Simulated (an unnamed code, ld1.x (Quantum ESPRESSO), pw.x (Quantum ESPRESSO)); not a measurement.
**From atom to crystal: PAW potential for neodymium (Nd)**

```
Element                 : neodymium
Generator               : ld1.x (Quantum ESPRESSO) 7.5
Type                    : PAW
Functional              : PBE
Relativity              : scalar-relativistic
Frozen core             : [Kr] 4d10
Valence charge          : 14
Reference configuration : 4f4 5s2 5p6 5d0 6s2 6p0
Partial waves           : 5s (bound): rcut 1.90, rcutus 2.15 bohr; 6s (bound): rcut 1.90, rcutus 2.15 bohr; 5p (bound): rcut 3.05, rcutus 3.65 bohr; 6p (bound, empty): rcut 3.05, rcutus 3.65 bohr; 5d (bound, empty): rcut 2.95, rcutus 3.25 bohr; 5d channel at 1.25 Ry: rcut 2.95, rcutus 3.25 bohr; 4f (bound): rcut 1.50, rcutus 1.75 bohr; 4f channel at 5.25 Ry: rcut 1.50, rcutus 1.75 bohr
Local potential         : all-electron potential smoothed inside 1.55 bohr (lloc = -1)
Core correction         : none
Augmentation charge     : BG, radius 1.65 bohr
```

Atomic tests: configuration tests: test run stopped at test 1 of 7 (negative rho); lowest eigenvalue of the overlap operator: -1.06 (p channel); it is negative, so in a basis up to 400 Ry S is not positive definite.

Crystal test: fcc Nd in pw.x 7.5, no spin, 12³ k-points, Fermi–Dirac smearing 0.01 Ry, cutoffs 85/680 Ry. The lattice is a test structure that the element need not adopt, and mesh and smearing are coarse. Spin polarisation and strong correlation are left out, which matters for this element.

pw.x input:

```
&control
  calculation='scf', prefix='x', pseudo_dir='./', outdir='./tmp', tstress=.true., disk_io='none'
/
&system
  ibrav=0, nat=1, ntyp=1, ecutwfc=85, ecutrho=680, nbnd=15,
  occupations='smearing', smearing='fd', degauss=0.01
/
&electrons
  conv_thr=1e-09, mixing_beta=0.4, electron_maxstep=70
/
ATOMIC_SPECIES
Nd 1.0 Nd.UPF
CELL_PARAMETERS angstrom
  0.00000000 2.29845517 2.29845517
  2.29845517 0.00000000 2.29845517
  2.29845517 2.29845517 0.00000000
ATOMIC_POSITIONS crystal
Nd 0.0000 0.0000 0.0000
K_POINTS automatic
12 12 12 0 0 0
```

```bash
pw.x < Nd.scf.in > Nd.scf.out
```

Task: How does the run end?

Result: Failed (cdiaghg: S matrix not positive definite). The atomic test gives a lowest overlap eigenvalue of -1.06 in the p channel. The largest radius (3.65 bohr) exceeds half the bond length (3.07 bohr), so the spheres overlap, which is one possible source of error among others. The ghost test of this file was not conclusive. Its overlap operator is not positive definite. Atomic configuration tests: test run stopped at test 1 of 7 (negative rho). The logarithmic derivative shows an extra or strongly shifted pseudo pole above the reference energy (s near 1.21 Ry). The log shows:

```
Message from routine setup:
     using ibrav=0 with symmetry is DISCOURAGED, use correct ibrav instead
     lattice parameter (alat)  =       6.1426  a.u.
     unit-cell volume          =     163.8833 (a.u.)^3
     number of electrons       =        14.00
     number of Kohn-Sham states=           15
     kinetic-energy cutoff     =      85.0000  Ry
     charge density cutoff     =     680.0000  Ry
     scf convergence threshold =      1.0E-09
     Exchange-correlation= SLA  PW   PBX  PBC
     number of k points=    72  Fermi-Dirac smearing, width (Ry)=  0.0100
     Error in routine cdiaghg (39):
     S matrix not positive definite
```
